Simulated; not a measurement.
## Structure relaxation of YSn2

All numbers below come from DFT PBE, scalar-relativistic, plane waves, PAW. Cutoff 420 eV, Γ-centred k mesh, Gaussian smearing, no spin polarisation in the final step.

The start puts YSn2 on the sites of a reported ThAs2 cell (P4/nmm, No. 129), with Y in place of Th, Sn in place of As, at a guessed volume.

```
Y Sn
1.0
     4.21778    0.00000    0.00000
     0.00000    4.21778    0.00000
     0.00000    0.00000    8.85156
Y Sn
2 4
Direct
  0.50000 0.00000 0.28000
  0.00000 0.50000 0.72000
  0.00000 0.00000 0.00000
  0.50000 0.50000 0.00000
  0.50000 0.00000 0.64000
  0.00000 0.50000 0.36000
```

Cell and atoms relax at zero pressure; the relaxation can't lower the symmetry of the start. After a coarse first stage the cell is made exact in the group found at 0.06 Å.

Formation energies are uncorrected and refer to the elements' standard structures at the same level.

Question: What does it relax into?

Answer: It keeps P4/nmm (No. 129). The result has the Cu2Sb structure. Conventional cell: a = 4.411 Å, c = 8.500 Å. Y has 5 Sn at 3.12 Å and 4 Sn at 3.43 Å; Sn on Wyckoff site a (2 atoms of the primitive cell) is coordinated by 4 Sn at 3.12 Å, 4 Y at 3.43 Å and 4 Sn at 3.53 Å; Sn on Wyckoff site c (2 atoms of the primitive cell) is coordinated by 5 Y at 3.12 Å and 4 Sn at 3.53 Å.

```xyz
6
Lattice="4.4113 0.0000 0.0000 0.0000 4.4113 0.0000 0.0000 0.0000 8.4996" Properties=species:S:1:pos:R:3 pbc="T T T"
Y     2.2057    0.0000    2.6258
Y     0.0000    2.2057    5.8739
Sn    0.0000    0.0000    0.0000
Sn    2.2057    2.2057    0.0000
Sn    2.2057    0.0000    5.7429
Sn    0.0000    2.2057    2.7568
```

Question: What are its volume, energy, density and gap?

Answer: The volume per atom is 27.57 Å³ and the density is 6.55 g/cm³. The energy over the elements is -0.43 eV/atom and the gap on the 8×8×6 mesh is 0 eV (a metal).

The final run used a 8×8×6 mesh on its 6-atom cell and 0.10 eV smearing. For metals, differences of a few meV/atom aren't resolved. A structure relaxed within its symmetry needn't be a true minimum. The steps took of the order of 5 core-minutes in all.